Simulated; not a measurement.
Consider the substitution at a C–N bond: `C=NC(=N)F` + NH₃ → `N=C(N)F` + `C=N`.

Isolated molecules relaxed with PBE0-D4/def2-TZVP; ΔE leaves out vibrations. CCSD(T)/CBS adds triple-zeta CCSD(T) − MP2 to the extrapolated MP2 energy (def2 sets, frozen cores). This one scheme is used for every species. Functionals use def2-TZVPP. B3LYP here is the variant with VWN-RPA as its local correlation; programs differ in this. HSE06 is defined as in plane-wave codes. One conformer a species, not always the lowest.

```tsv
level	ΔE (kJ/mol)	difference from CCSD(T)/CBS
LDA (SPW92)	-21.2	-6.8
PBE-D4	-19.5	-5.1
revPBE-D4	-18.3	-3.9
r2SCAN-D4	-20.1	-5.7
B3LYP-D4	-19.9	-5.5
BHLYP-D4	-20.9	-6.5
HSE06	-22.2	-7.8
RPA@PBE/def2-TZVPP	-16.7	-2.3
MP2/def2-SVP	-24.5	-10.1
SCS-MP2/def2-TZVPP	-18.2	-3.8
CCSD(T)/CBS	-14.4	0
```

Task: What do rigid-rotor, harmonic-oscillator terms from PBE0-D4/def2-TZVP frequencies (298.15 K, 1 bar) make of the CCSD(T)/CBS value? (Best estimate.)

Result: Computed: ΔZPE = +2.8 kJ/mol, ΔH = -13.1 kJ/mol, ΔS = 14 J/(mol·K), ΔG = -17.2 kJ/mol.

Largest T1 diagnostic among the species: 0.014.

Leaving LDA and LC-ωPBE aside and taking each functional with its dispersion term where it has one, the values, not all of them listed here, spread over 5.2 kJ/mol, from CAM-B3LYP-D4 to B97M-V. At CCSD(T), def2-SVP lies −6.1 kJ/mol from the extrapolated value and def2-TZVPP −0.7 kJ/mol. In def2-TZVPP, CCSD(T) changes the Hartree–Fock value by +9.4 kJ/mol (the triples alone add +2.8 kJ/mol) and MP2 changes it by +7.0 kJ/mol.

CCSD(T)/CBS has its own doubt, a few kJ/mol and more with outer-core shells, so smaller differences from it don't rank the levels.

Wall-clock times of runs on species here (4 to 8 atoms): CCSD(T)/def2-SVP single point (4 runs), 0.51 to 4.4 s each; BHLYP-D4/def2-TZVPP single point (4 runs), 0.97 to 2.7 s each; r2SCAN-D4/def2-TZVPP single point (4 runs), 1.4 to 4.6 s each; PBE0-D4/def2-TZVP vibrational analysis (4 runs), 7.5 s to 1.8 min each. They ran on 2 threads of AMD EPYC 7R13 or Arm Neoverse V1 (where recorded). Some hosts were shared with other jobs. The program was a development build.
